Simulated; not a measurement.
Reaction: CH2O2 (SMILES O=CO) → CHO2 (SMILES [O]C=O, doublet) + H (doublet) (the H-O bond breaks)
Each species at its own B3LYP-D3(BJ)/def2-TZVP minimum, one conformer.

Wanted: bond dissociation energy (electronic), in kcal/mol. Radicals and triplets start from unrestricted determinants; spin-orbit coupling is neglected. Cores are frozen in correlated methods. No relativity. CBS(X,Y): correlation extrapolated as X^-3, Hartree-Fock from the larger set. A bracket is a step between two methods taken in the basis named. Where a partner has so few electrons that a lower coupled-cluster level is exact, that level stands in. The UHF reference of CHO2 ([O]C=O, doublet) is spin-contaminated (<S^2> up to 0.04 over the pure value in the sets run). The determinant of CHO2 ([O]C=O, doublet) is a saddle point of the SCF energy; a lower one exists, which strains HF and MP2.

CCSD(T)/CBS(cc-pVTZ,cc-pVQZ) + [CCSDT(Q) - CCSD(T)]/cc-pVDZ gives 121.0 kcal/mol.

What does PBE/def2-TZVPD give here, and how do the other levels compare?

PBE gives 106.1 kcal/mol, 14.9 kcal/mol below it. Differences of the others: r2SCAN/def2-TZVPD -11.8; B3LYP/def2-TZVPD -6.9; PBE0/def2-TZVPD -6.8; wB97M-V/def2-TZVPD -0.1; CCSD(T)/CBS(cc-pVTZ,cc-pVQZ) 1.3 kcal/mol. Nearer than PBE: r2SCAN/def2-TZVPD, B3LYP/def2-TZVPD, PBE0/def2-TZVPD, wB97M-V/def2-TZVPD, CCSD(T)/CBS(cc-pVTZ,cc-pVQZ).
